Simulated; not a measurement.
# How the interlayer binding energy of tetradymite Sb2Te3 moves with the method

No measured value is used here.

```json
[
 {"level (code)": "LDA", "value (meV/Å²)": "20.7", "cell (Å³/atom)": "30.72"},
 {"level (code)": "PBE", "value (meV/Å²)": "3.0", "cell (Å³/atom)": "34.13"},
 {"level (code)": "PBEsol", "value (meV/Å²)": "12.2", "cell (Å³/atom)": "31.47"},
 {"level (code)": "PBE-D3(BJ)", "value (meV/Å²)": "(withheld)", "cell (Å³/atom)": "31.48"},
 {"level (code)": "PBE-D4", "value (meV/Å²)": "(withheld)", "cell (Å³/atom)": "31.45"},
 {"level (code)": "rVV10", "value (meV/Å²)": "(withheld)", "cell (Å³/atom)": "34.16"},
 {"level (code)": "r²SCAN", "value (meV/Å²)": "6.1", "cell (Å³/atom)": "34.07"},
 {"level (code)": "r²SCAN-D4", "value (meV/Å²)": "16.7", "cell (Å³/atom)": "33.05"},
 {"level (code)": "r²SCAN+rVV10", "value (meV/Å²)": "20.4", "cell (Å³/atom)": "32.80"},
 {"level (code)": "PBE0-D4", "value (meV/Å²)": "27.1", "cell (Å³/atom)": "31.08"}
]
```

**Question.** What belongs in the gaps?

**Answer.** 
- PBE-D3(BJ), value (meV/Å²): 29.6
- PBE-D4, value (meV/Å²): 28.6
- rVV10, value (meV/Å²): 28.0

LDA: LDA has no dispersion term either, though it tends to give short spacings of layers, chains or molecules. PBE, PBEsol, r²SCAN: the cell comes from a level without a dispersion term, which matters for the spacing of layers, chains or molecules. Each level is taken at its own relaxed cell. The program's density-functional and Hartree–Fock values are scalar-relativistic unless marked +SOC, with PAW data made under PBE.
